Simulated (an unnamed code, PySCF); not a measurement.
Complex: C2H4 (SMILES C=C) (first 6 atoms) with CH2O (SMILES C=O); geometry from B3LYP-D3(BJ)/def2-TZVP.
(charge 0, multiplicity 1):
```xyz
10

C     -0.641    -0.470     0.315
C      0.209     0.545     0.246
H     -0.354    -1.423     0.740
H     -1.656    -0.389    -0.057
H     -0.074     1.498    -0.184
H      1.225     0.460     0.613
C     -0.132     0.189     3.483
O      0.760    -0.525     3.848
H      0.025     1.260     3.256
H     -1.168    -0.179     3.356
```

Interaction energies are E(AB) − E(A) − E(B) at the monomers' geometry in the complex; basis-set methods are counterpoise corrected.

Correlated levels freeze the cores. CBS(a, b) extrapolates the correlation energy as X⁻³ and adds the Hartree–Fock energy of set b.

Run with the unnamed code with Gaussian orbitals; PySCF for the dispersion terms. Each number belongs to the level named beside it.

PBE/def2-TZVPPD gives -48.5 meV for the interaction energy.

Problem. Predict the shift from PBE, with its sign, for: PBE-D3(BJ)/def2-TZVPPD, r2SCAN/def2-TZVPPD, PBE0/def2-TZVPPD, wB97M-V/def2-TZVPPD, B2PLYP/def2-TZVPPD, MP2/CBS(aug-cc-pVDZ, aug-cc-pVTZ), MP2/CBS(aug-cc-pVDZ, aug-cc-pVTZ) + ΔCCSD(T)/aug-cc-pVDZ.

Solution. PBE-D3(BJ)/def2-TZVPPD -51.4; r2SCAN/def2-TZVPPD -30.2; PBE0/def2-TZVPPD 3.9; wB97M-V/def2-TZVPPD -30.5; B2PLYP/def2-TZVPPD 13.9; MP2/CBS(aug-cc-pVDZ, aug-cc-pVTZ) -35.1; MP2/CBS(aug-cc-pVDZ, aug-cc-pVTZ) + ΔCCSD(T)/aug-cc-pVDZ -26.0 meV. 2 of 7 lie above PBE; the widest gap is to PBE-D3(BJ)/def2-TZVPPD.
